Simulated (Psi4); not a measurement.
# CH4BCl (SMILES CBCl) at HF/cc-pVTZ (sweep point 3)

What is the energy change on altering one bond length of CH4BCl at HF/cc-pVTZ (sweep point 3)? 

Program for the calculation: Psi4 1.11.

### Step 1. Starting point

The species is CH4BCl (7 atoms), meant as a singlet with charge 0. As SMILES, `CBCl`. The shape is that of a PBE0-D4/def2-TZVP optimisation.

Bond lengths: C1–B2 1.548 Å, B2–Cl3 1.750 Å, C1–H4 1.090 Å, C1–H5 1.097 Å, C1–H6 1.097 Å, B2–H7 1.194 Å. Angles: C1–B2–Cl3 121.7°, C1–B2–H7 122.7°, Cl3–B2–H7 115.6°, B2–C1–H4 114.9°, B2–C1–H5 109.5°, B2–C1–H6 108.9°, H4–C1–H5 109.3°, H4–C1–H6 109.0°, H5–C1–H6 104.9°.

### Step 2. The energy at HF/cc-pVTZ (sweep point 3)

ch4bcl.py

```python
import psi4

psi4.set_memory('1600 MB')
psi4.set_num_threads(1)
psi4.set_output_file('psi4.out', False)

mol = psi4.geometry("""
0 1
C     -0.618500     0.323300    -0.126800
B      0.777600    -0.313900     0.078200
Cl     0.975400    -1.856900     0.880400
H     -1.454000    -0.274000     0.237800
H     -0.767500     0.541800    -1.191000
H     -0.637600     1.302900     0.367500
H      1.785800     0.208800    -0.291700
units angstrom
symmetry c1
""")

psi4.set_options(dict(basis='cc-pVTZ', puream=True, scf_type='pk'))

e_tot = psi4.energy('hf', molecule=mol)
print(f'total energy {e_tot:.8f} hartree = {e_tot * 27.211386:.5f} eV')
```

Started as:

```
$ python ch4bcl.py
```

psi4.out:

```text
[...]
  Running in c1 symmetry.
[...]
  Nuclear repulsion =   83.586605246214631
[...]
  Multiplicity = 1
[...]
  Nalpha       = 16
  Nbeta        = 16
[...]
    Number of basis functions: 150
[...]
   @RHF iter   1:  -524.38235881663513   -5.47947e-01   2.50572e-03 ADIIS/DIIS
[...]
   @RHF iter   8:  -524.46556179707090   -6.26753e-08   3.34690e-07 DIIS
[...]
    Orbital Energies [Eh]
    ---------------------
    Doubly Occupied:
       1A   -104.827377     2A    -11.210217     3A    -10.554752
       4A     -8.021263     5A     -8.020339     6A     -8.019897
       7A     -7.653444     8A     -1.108487     9A     -0.963486
      10A     -0.674046    11A     -0.593656    12A     -0.562366
      13A     -0.531903    14A     -0.504254    15A     -0.474743
      16A     -0.431576
[...]
  @RHF Final Energy:  -524.46556179707090
   => Energetics <=
    Nuclear Repulsion Energy =             83.5866052462146314
    One-Electron Energy =                -887.8007042271049158
    Two-Electron Energy =                 279.7485371838193373
    Total Energy =                       -524.4655617970709045
[...]
 Multipole Moments:
 ------------------------------------------------------------------------------------
     Multipole            Electronic (a.u.)      Nuclear  (a.u.)        Total (a.u.)
 ------------------------------------------------------------------------------------
 L = 1.  Multiply by 2.5417464519 to convert [e a0] to [Debye]
 Dipole X            :          3.4236314           -3.6769327           -0.2533013
 Dipole Y            :         -5.0767240            5.5696804            0.4929563
 Dipole Z            :          2.3541871           -2.5899779           -0.2357908
 Magnitude           :                                                    0.6022996
[...]
```

The script printed:

```text
total energy -524.46556180 hartree = -14271.43485 eV
```

Run time: 19 s. Hardware: 1 thread of AMD EPYC 7R43 (Zen 3), shared host; peak memory 1.3 GiB.

### Step 3. The distorted shape at the same level

run.py

```python
import psi4

psi4.set_memory('1600 MB')
psi4.set_num_threads(1)
psi4.set_output_file('psi4.out', False)

mol = psi4.geometry("""
C     -0.588698     0.279597     0.086056
B      0.807402    -0.357603     0.291056
Cl     1.005202    -1.900603     1.093256
H     -1.424198    -0.317703     0.450656
H     -0.767500     0.541800    -1.191000
H     -0.607798     1.259197     0.580356
H      1.815602     0.165097    -0.078844
symmetry c1
""")

psi4.set_options(dict(basis='cc-pVTZ', puream=True, scf_type='pk'))

e = psi4.energy("scf")
print('E =', round(e, 9))
```

Started as:

```
$ python run.py
```

psi4.out:

```text
[...]
  Running in c1 symmetry.
[...]
  Nuclear repulsion =   82.843254642682624
[...]
  Multiplicity = 1
[...]
  Nalpha       = 16
  Nbeta        = 16
[...]
    Number of basis functions: 150
[...]
   @RHF iter   1:  -524.35874888820103   -6.29915e-01   2.42281e-03 DIIS/ADIIS
[...]
   @RHF iter   8:  -524.44336762839271   -6.52581e-08   3.61177e-07 DIIS
[...]
    Orbital Energies [Eh]
    ---------------------
    Doubly Occupied:
       1A   -104.828792     2A    -11.234855     3A    -10.556139
       4A     -8.022652     5A     -8.021719     6A     -8.021284
       7A     -7.655150     8A     -1.109694     9A     -0.948373
      10A     -0.673819    11A     -0.592487    12A     -0.539156
      13A     -0.532515    14A     -0.494364    15A     -0.472574
      16A     -0.432860
[...]
  @RHF Final Energy:  -524.44336762839271
   => Energetics <=
    Nuclear Repulsion Energy =             82.8432546426826235
    One-Electron Energy =                -886.3003828073362911
    Two-Electron Energy =                 279.0137605362609179
    Total Energy =                       -524.4433676283927070
[...]
 Multipole Moments:
 ------------------------------------------------------------------------------------
     Multipole            Electronic (a.u.)      Nuclear  (a.u.)        Total (a.u.)
 ------------------------------------------------------------------------------------
 L = 1.  Multiply by 2.5417464519 to convert [e a0] to [Debye]
 Dipole X            :          3.4559705           -3.7039602           -0.2479897
 Dipole Y            :         -5.1320684            5.6093147            0.4772462
 Dipole Z            :          2.6142805           -2.7830173           -0.1687368
 Magnitude           :                                                    0.5636799
[...]
```

On the terminal:

```text
E = -524.443367628
```

Run time: 23 s. Hardware: 1 thread of AMD EPYC 7R43 (Zen 3), shared host; peak memory 1.3 GiB.

### Step 4. Outcome

At HF/cc-pVTZ (sweep point 3):

| quantity | value |
| --- | --- |
| first shape: total energy | -524.46556 Eh |
| first shape: dipole moment | 1.53 D |
| first shape: HOMO energy | -11.74 eV |
| first shape: LUMO energy | 2.53 eV |
| first shape: HOMO–LUMO gap | 14.27 eV |
| distorted shape: total energy | -524.44337 Eh |
| distorted shape: dipole moment | 1.43 D |
| distorted shape: HOMO energy | -11.78 eV |
| distorted shape: LUMO energy | 2.42 eV |
| distorted shape: HOMO–LUMO gap | 14.20 eV |
| energy change with the C1–H5 bond stretched from 1.097 to 1.316 Å | 0.604 eV |

With the C1–H5 bond stretched from 1.097 to 1.316 Å the energy rises by 0.60 eV (13.9 kcal/mol). The first shape isn't relaxed at this level, so the change isn't measured from a minimum.
